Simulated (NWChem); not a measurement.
# OH (SMILES [OH]) at UN12/STO-6G (COSMO cyclohexane)

What is the energy difference between two shapes of OH at UN12/STO-6G (COSMO cyclohexane)? 

The results are computed with NWChem 7.3.0.

2 further runs of the same task are left out: 2 set aside as unsound or not needed.

## 1. Starting point

OH has 2 atoms, charge 0, and is taken as a doublet. SMILES: `[OH]`. The coordinates come from a GFN2-xTB relaxation.

Bond lengths: O1–H2 0.963 Å.

## 2. Energy and forces at UN12/STO-6G (COSMO cyclohexane)

Input file ho.nw:

```
start ho
memory stack 880 mb heap 220 mb global 1100 mb

geometry noautosym nocenter noautoz
  O     0.411770   -0.131830    0.212430
  H    -0.411770    0.131830   -0.212430
end

basis "ao basis"
  O library STO-6G
  H library STO-6G
end

cosmo
  dielec 2.0165
end

dft
  xc n12
  mult 2
  grid coarse
  convergence energy 1e-05
  iterations 200
  mulliken
end

task dft gradient
```

Run with:

```bash
nwchem ho.nw > ho.out
```

Output, shortened:

```text
[...]
          Wavefunction type:  spin polarized.
          No. of atoms     :     2
          No. of electrons :     9
[...]
          Charge           :     0
          Spin multiplicity:     2
[...]
          AO basis - number of functions:     6
[...]
              XC Information
              --------------
                          N12 Method XC Functional
                           N12 Exchange Functional  1.000
                         N12 Correlation Potential  1.000
[...]
 d= 0,ls=0.0,diis     1    -75.3123161697 -7.97D+01  5.40D-02  1.88D-02     0.1
[...]
  Singularity in Pulay matrix. Error and Fock matrices removed.
 d= 0,ls=0.0,diis    10    -75.3294889664 -1.40D-07  2.87D-07  6.64D-15     0.3
[...]
  Singularity in Pulay matrix. Error and Fock matrices removed.
  Singularity in Pulay matrix. Error and Fock matrices removed.
[...]
  Singularity in Pulay matrix. Error and Fock matrices removed.
  Singularity in Pulay matrix. Error and Fock matrices removed.
 d= 0,ls=0.0,diis    92    -75.3314119421 -6.78D-08  2.23D-06  3.97D-16     2.5
[...]
  Singularity in Pulay matrix. Error and Fock matrices removed.
  Singularity in Pulay matrix. Error and Fock matrices removed.
 d= 0,ls=0.0,diis    94    -75.3314186479 -7.74D-07  2.44D-06  3.38D-13     2.5
[...]
 d= 0,ls=0.0,diis    96    -75.3314119322  2.12D-09  1.31D-09  8.99D-16     2.5
[...]
         Total DFT energy =      -75.331411932210
      One electron energy =     -113.060244918182
           Coulomb energy =       42.346315805389
    Exchange-Corr. energy =       -9.020507492269
 Nuclear repulsion energy =        4.394007935346
             COSMO energy =        0.009016737506
[...]
      Total Density - Mulliken Population Analysis
     ---------------------------------------------
    Atom       Charge   Shell Charges
 -----------   ------   -------------------------------------------------------
    1 O    8     8.20   2.00  1.94  4.26
    2 H    1     0.80   0.80
[...]
      <S2> =      0.7515 (Exact =     0.7500)
[...]
  wavefunction    = open shell
                         DFT ENERGY GRADIENTS
    atom               coordinates                        gradient
                 x          y          z           x          y          z
   1 O       0.778132  -0.249123   0.401434   -0.078067   0.024994  -0.040400
   2 H      -0.778132   0.249123  -0.401434    0.078067  -0.024994   0.040400
[...]
```

It took 3.3 s on 1 thread of Intel Xeon 6975P-C (Granite Rapids), shared host; peak memory 0.11 GiB.

## 3. The distorted shape

Input file ho.xyz:

```xyz
2
HO N12
O      0.408989    -0.149250     0.205477
H     -0.397594     0.131022    -0.210650
```

Input file ho.nw:

```
echo
start ho
title "HO N12"
memory total 2200 mb

geometry units angstrom noautosym nocenter noautoz
  load format xyz ho.xyz
end

basis
  * library STO-6G
end

cosmo
  dielec 2.0165
end

dft
  xc n12
  mult 2
  grid coarse
  convergence energy 1e-05
  iterations 200
  mulliken
  noprint "final vectors analysis"
end

task dft gradient
```

Run with:

```bash
nwchem ho.nw > ho.out
```

Output, shortened:

```text
[...]
          Wavefunction type:  spin polarized.
          No. of atoms     :     2
          No. of electrons :     9
[...]
          Charge           :     0
          Spin multiplicity:     2
[...]
          AO basis - number of functions:     6
[...]
              XC Information
              --------------
                          N12 Method XC Functional
                           N12 Exchange Functional  1.000
                         N12 Correlation Potential  1.000
[...]
 d= 0,ls=0.0,diis     1    -75.3102794055 -7.98D+01  5.29D-02  1.86D-02     0.1
[...]
  Singularity in Pulay matrix. Error and Fock matrices removed.
 d= 0,ls=0.0,diis     9    -75.3268565661 -3.21D-07  2.60D-07  6.03D-15     0.2
[...]
  Singularity in Pulay matrix. Error and Fock matrices removed.
  Singularity in Pulay matrix. Error and Fock matrices removed.
[...]
  Singularity in Pulay matrix. Error and Fock matrices removed.
  Singularity in Pulay matrix. Error and Fock matrices removed.
 d= 0,ls=0.0,diis    58    -75.3288079467  6.17D-09  2.79D-08  1.54D-15     1.6
[...]
  Singularity in Pulay matrix. Error and Fock matrices removed.
 d= 0,ls=0.0,diis    59    -75.3288079406  6.15D-09  3.50D-09  1.72D-16     1.7
[...]
  Singularity in Pulay matrix. Error and Fock matrices removed.
 d= 0,ls=0.0,diis    60    -75.3288079406  4.52D-12  1.65D-09  1.74D-17     1.7
[...]
         Total DFT energy =      -75.328807940573
      One electron energy =     -113.166230280313
           Coulomb energy =       42.397741942056
    Exchange-Corr. energy =       -9.025854433469
 Nuclear repulsion energy =        4.456747490407
             COSMO energy =        0.008787340747
[...]
      Total Density - Mulliken Population Analysis
     ---------------------------------------------
    Atom       Charge   Shell Charges
 -----------   ------   -------------------------------------------------------
    1 O    8     8.21   2.00  1.94  4.26
    2 H    1     0.79   0.79
[...]
      <S2> =      0.7514 (Exact =     0.7500)
[...]
  wavefunction    = open shell
                         DFT ENERGY GRADIENTS
    atom               coordinates                        gradient
                 x          y          z           x          y          z
   1 O       0.772877  -0.282042   0.388295   -0.093775   0.032606  -0.048523
   2 H      -0.751344   0.247596  -0.398071    0.093775  -0.032606   0.048523
[...]
```

Run time: 2.3 s. Hardware: 1 thread of Intel Xeon 6975P-C (Granite Rapids), shared host; peak memory 0.11 GiB.

## 4. Outcome

Level: UN12/STO-6G (COSMO cyclohexane).

| quantity | value |
| --- | --- |
| first shape: total energy | -75.33141 Eh |
| first shape: dipole moment | 1.34 D |
| first shape: HOMO energy (highest over α and β) | -2.41 eV |
| first shape: LUMO energy (lowest over α and β) | -0.86 eV |
| first shape: solvent term in the energy | -5.0 kJ/mol |
| first shape: ⟨S²⟩ | 0.751 |
| first shape: largest force on an atom | 4.699 eV/Å |
| distorted shape: total energy | -75.32881 Eh |
| distorted shape: dipole moment | 1.35 D |
| distorted shape: HOMO energy (highest over α and β) | -2.43 eV |
| distorted shape: LUMO energy (lowest over α and β) | -0.87 eV |
| distorted shape: solvent term in the energy | -5.1 kJ/mol |
| distorted shape: ⟨S²⟩ | 0.751 |
| distorted shape: largest force on an atom | 5.682 eV/Å |
| energy change with the atoms displaced | 0.071 eV |

**Reading.** With the atoms displaced the energy rises by 0.07 eV (1.6 kcal/mol). The first shape isn't relaxed at this level, so the change isn't measured from a minimum. The minimal basis adds a large error of its own. The largest force (first shape) is 4.70 eV/Å: the shape isn't a stationary point for this species at this level.
